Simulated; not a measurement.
Results of LDA (plane waves, PAW) for chalcopyrite CdSnP2.

Run with plane-wave cutoff 520 eV, 8×8×8 k mesh, Fermi–Dirac smearing 0.01 eV, scalar-relativistic PAW data made under PBE.

On both sides of the equilibrium volume: at 23.885 Å³/atom the pressure is 1.48 GPa and the direct gap at Γ 0.445 eV; at 24.860 Å³/atom they are -1.32 GPa and 0.263 eV. The fitted bulk modulus is 69.8 GPa.

**Question.** Work out the volume deformation potential of this gap and its pressure coefficient, in two ways.

**Answer.** a_V = dE_g/d ln V = (0.263 − 0.445)/ln(24.860/23.885) = -4.55 eV. Since dP = −B d ln V, dE_g/dP = −a_V/B = 65 meV/GPa. Straight from the pressures: (0.445 − 0.263)/(1.48 − (-1.32)) = 65 meV/GPa. At this level and over this range the gap at Γ widens under pressure.

Spin–orbit coupling is not included.

Note: the relaxation could not lower the start's symmetry, so the cell can be a saddle point above a distorted one; the bulk modulus comes from volumes at which shape and atoms were relaxed.
